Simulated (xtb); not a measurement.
# GFN2-xTB run of C3H5NO (SMILES NCC=C=O)

What is the vertical singlet–triplet gap of C3H5NO at GFN2-xTB? 

Program for the calculation: xtb 6.7.1.

8 further runs of the same task are left out: 1 that didn't finish, 7 set aside as unsound or not needed.

## 1. The system as given

C3H5NO: 10 atoms, total charge 0, spin state singlet. SMILES: `NCC=C=O`. The shape was relaxed beforehand at GFN2-xTB. This is one conformer, not always the lowest.

Bond lengths: N1–C2 1.453 Å, C2–C3 1.511 Å, C3–C4 1.292 Å, C4–O5 1.164 Å, N1–H6 1.013 Å, N1–H7 1.014 Å, C2–H8 1.093 Å, C2–H9 1.104 Å, C3–H10 1.077 Å. Some angles: N1–C2–C3 109.8°, C2–C3–C4 122.8°, C3–C4–O5 177.3°, N1–C2–H8 107.8°, N1–C2–H9 113.3°, C3–C2–H8 109.4°, C3–C2–H9 108.2°, C2–N1–H6 110.8°, C2–N1–H7 110.7°, C2–C3–H10 117.4°.

## 2. A single-point energy at GFN2-xTB

File mol.coord:

```
$coord
     -0.241431409682      0.449924893012      2.804863794998  n
     -0.448658776509      1.119492653490      0.149363952890  c
      0.991369222240     -0.767304395643     -1.438648498678  c
     -0.112457601676     -2.474275106756     -2.792693958756  c
     -1.126068900403     -3.939719921881     -4.081657251102  o
     -1.331444335628      1.596402835561      3.883595055980  h
      1.573858402895      0.602558072098      3.402055044903  h
     -2.448329167065      1.062252849175     -0.361277840506  h
      0.280775507597      3.026264107759     -0.282022726839  h
      3.019442196450     -0.771801943820     -1.278116264391  h
$end
```

Launch:

```
$ xtb mol.coord --gfn 2 --dipole --iterations 100 > xtb.out 2> xtb.err
```

Standard output:

```text
* xtb version 6.7.1
[...]
          :  # basis functions                  25          :
[...]
          :  # electrons                        28          :
[...]
          :  Hamiltonian                  GFN2-xTB          :
[...]
          :  net charge                          0          :
          :  unpaired electrons                  0          :
[...]
   *** convergence criteria satisfied after 11 iterations ***
[...]
         ::                     SUMMARY                     ::
         :::::::::::::::::::::::::::::::::::::::::::::::::::::
         :: total energy             -15.897997260058 Eh    ::
         :: gradient norm              0.000435262956 Eh/a0 ::
         :: HOMO-LUMO gap              3.229774514864 eV    ::
         ::.................................................::
         :: SCC energy               -16.125884479240 Eh    ::
         :: -> isotropic ES            0.025470832562 Eh    ::
         :: -> anisotropic ES          0.005189154104 Eh    ::
         :: -> anisotropic XC          0.010894026891 Eh    ::
         :: -> dispersion             -0.004626094733 Eh    ::
         :: repulsion energy           0.227887219182 Eh    ::
         :: add. restraining           0.000000000000 Eh    ::
         :: total charge              -0.000000000000 e     ::
         :::::::::::::::::::::::::::::::::::::::::::::::::::::
[...]
        14        2.0000           -0.3749662             -10.2033 (HOMO)
        15                         -0.2562742              -6.9736 (LUMO)
[...]
     #   Z          covCN         q      C6AA      α(0)
     1   7          2.631    -0.336    28.660     7.951
     2   6          3.737     0.044    19.916     6.368
     3   6          2.887    -0.138    31.547     9.208
     4   6          1.843     0.243    25.511     8.159
     5   8          0.856    -0.235    18.656     5.791
     6   1          0.860     0.141     1.464     1.895
     7   1          0.860     0.142     1.457     1.891
     8   1          0.924     0.039     2.459     2.452
     9   1          0.923     0.018     2.760     2.598
    10   1          0.926     0.083     1.949     2.183
[...]
     #   Z sym  total        # sym  WBO       # sym  WBO       # sym  WBO
 ---------------------------------------------------------------------------
     1   7      3.013 --     2      1.021     7      0.967     6      0.964
     2   6      3.987 --     1      1.021     8      0.976     3      0.961
                             9      0.960
     3   6      3.914 --     4      1.770     2      0.961    10      0.915
                             5      0.250
     4   6      3.879 --     5      2.009     3      1.770
     5   8      2.354 --     4      2.009     3      0.250
     6   1      0.980 --     1      0.964
     7   1      0.980 --     1      0.967
     8   1      0.998 --     2      0.976
     9   1      1.000 --     2      0.960
    10   1      0.993 --     3      0.915
 ---------------------------------------------------------------------------
[...]
molecular dipole:
                 x           y           z       tot (Debye)
 q only:        0.357       0.674       0.450
   full:        0.523       1.071       0.536       3.322
molecular quadrupole (traceless):
[...]
          | TOTAL ENERGY              -15.897997260058 Eh   |
          | GRADIENT NORM               0.000435262956 Eh/α |
          | HOMO-LUMO GAP               3.229774514864 eV   |
           -------------------------------------------------
[...]
```

Standard error:

```text
normal termination of xtb
```

Wall time 0.026 s (1 thread of Arm Neoverse V1, shared host).

## 3. The triplet: energy and forces at GFN2-xTB

File detailed.inp:

```
$scc
   broydamp=1.0
$end
```

File input.xyz:

```xyz
10
C3H5NO
N     -0.127760     0.238090     1.484270
C     -0.237420     0.592410     0.079040
C      0.524610    -0.406040    -0.761300
C     -0.059510    -1.309330    -1.477830
O     -0.595890    -2.084810    -2.159920
H     -0.704570     0.844780     2.055110
H      0.832850     0.318860     1.800290
H     -1.295600     0.562120    -0.191180
H      0.148580     1.601430    -0.149240
H      1.597820    -0.408420    -0.676350
```

Launch:

```
$ xtb --grad --gfn 2 --iterations 100 -I detailed.inp -c 0 --uhf 2 -- input.xyz | tee xtb.out
```

Standard output (excerpt; [...] marks lines left out):

```text
* xtb version 6.7.1
[...]
          :  # basis functions                  25          :
[...]
          :  # electrons                        28          :
[...]
          :  Hamiltonian                  GFN2-xTB          :
[...]
          :  net charge                          0          :
          :  unpaired electrons                  2          :
[...]
   *** convergence criteria satisfied after 17 iterations ***
[...]
         ::                     SUMMARY                     ::
         :::::::::::::::::::::::::::::::::::::::::::::::::::::
         :: total energy             -15.753807683693 Eh    ::
         :: gradient norm              0.129768298071 Eh/a0 ::
         :: HOMO-LUMO gap              1.979350671380 eV    ::
         ::.................................................::
         :: SCC energy               -15.981694902881 Eh    ::
         :: -> isotropic ES            0.023947181307 Eh    ::
         :: -> anisotropic ES          0.003942870574 Eh    ::
         :: -> anisotropic XC          0.009125038246 Eh    ::
         :: -> dispersion             -0.004565553924 Eh    ::
         :: repulsion energy           0.227887219188 Eh    ::
         :: add. restraining           0.000000000000 Eh    ::
         :: total charge              -0.000000000000 e     ::
         :::::::::::::::::::::::::::::::::::::::::::::::::::::
[...]
        15        1.0000           -0.2155760              -5.8661 (HOMO)
        16                         -0.1428362              -3.8868 (LUMO)
[...]
molecular dipole:
                 x           y           z       tot (Debye)
 q only:        0.411       1.187       0.957
   full:        0.627       1.681       1.127       5.386
molecular quadrupole (traceless):
[...]
          | TOTAL ENERGY              -15.753807683693 Eh   |
          | GRADIENT NORM               0.129768298071 Eh/α |
          | HOMO-LUMO GAP               1.979350671380 eV   |
           -------------------------------------------------
[...]
```

Standard error:

```text
normal termination of xtb
```

It took 0.026 s on 1 thread of Arm Neoverse V1, shared host.

## 4. Summary of results

At GFN2-xTB:

```
                                        quantity          value
                           singlet: total energy   -15.89800 Eh
                          singlet: dipole moment         3.32 D
                            singlet: HOMO energy      -10.20 eV
                            singlet: LUMO energy       -6.97 eV
                          singlet: HOMO–LUMO gap        3.23 eV
                      singlet: dispersion energy  -12.15 kJ/mol
         singlet: mean polarisability (D4 model)     48.5 bohr³
                           triplet: total energy   -15.75381 Eh
                          triplet: dipole moment         5.39 D
            triplet: HOMO energy (partly filled)       -5.87 eV
                            triplet: LUMO energy       -3.89 eV
                      triplet: dispersion energy  -11.99 kJ/mol
               triplet: largest force on an atom     5.736 eV/Å
         triplet: mean polarisability (D4 model)     48.3 bohr³
vertical energy of the triplet above the singlet       3.924 eV
```

**Reading.** The method runs without spin polarisation, so open shells lack the exchange term that lowers high spin: such gaps come out too high and can have the wrong sign. At this shape the triplet lies 3.92 eV (90 kcal/mol) above the singlet. Mulliken charges (triplet) run from -0.31 on N1 to +0.15 on H6.
